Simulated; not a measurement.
**CHBGa⁺, triplet in cc-pVDZ: errors against UCCSDT(Q)**

Geometry: that of the CHBGa, quartet, kept fixed.

```xyz
4

B     0.0000   -0.8423    1.6139
C     0.0000    0.5427    1.3415
Ga    0.0000    0.0149   -0.5069
H     0.0000    1.5346    1.7700
```

Basis cc-pVDZ. Correlated methods freeze the noble-gas cores and the filled d shells of p-block atoms, which leaves 10 electrons in 44 orbitals. Prefix R: restricted or restricted open-shell reference; prefix U: unrestricted. No spin–orbit coupling is included, and no scalar relativity.

Full CI isn't at hand for all of this; UCCSDT(Q) serves as the reference, and is uncertain by about the last step of the cluster series.

```
UHF ⟨S²⟩                          : 2.057
T1 diagnostic (RCCSD)             : 0.0317
largest doubles amplitude (RCCSD) : 0.088
T1 diagnostic (UCCSD)             : 0.0295
```

Q: From what is known of these methods and the diagnostics, rank them by the size of their error in total energy against UCCSDT(Q) in cc-pVDZ, smallest first (an estimate: the text doesn't fix the numbers).
A. UHF
B. UMP2
C. UCCSD
D. UCCSDT
E. UCCSD(T)

A: D (2.7 kJ/mol), E (6.3 kJ/mol), C (37.2 kJ/mol), B (98.3 kJ/mol), A (635.4 kJ/mol).

All errors are against UCCSDT(Q) in cc-pVDZ. Within each family the higher level lies nearer, as is usual though not guaranteed.

Cost: 115 timed runs behind this (inputs of 4 atoms; 1 unconverged or failed) lasted 3.5 s to 4.5 min of wall time each (median 23 s), on one thread of Intel Xeon at 2.5 GHz. Among them: CCSD(T)/cc-pVDZ (13 runs), 23 s to 2.3 min each; CCSDT(Q)/cc-pVDZ (14 runs), 71 s to 4.5 min each. This isn't a like-for-like benchmark. The hosts were shared, so the times are rough. The program was a development build.
